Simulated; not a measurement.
# Surface energy of the (111) face (lowest termination tried) of fluorite CaF2 at several levels of theory

No measured value is used here.

### Question
Put these levels in order of the surface energy of the (111) face (lowest termination tried) that they give for fluorite CaF2, smallest first: PBE, PBEsol, r²SCAN.

### Answer
PBE (0.37 J/m²), PBEsol (0.42 J/m²), r²SCAN (0.49 J/m²)

Computed faces are unreconstructed. Each level is taken at its own relaxed cell. The program's density-functional and Hartree–Fock values are scalar-relativistic unless marked +SOC, with PAW data made under PBE.
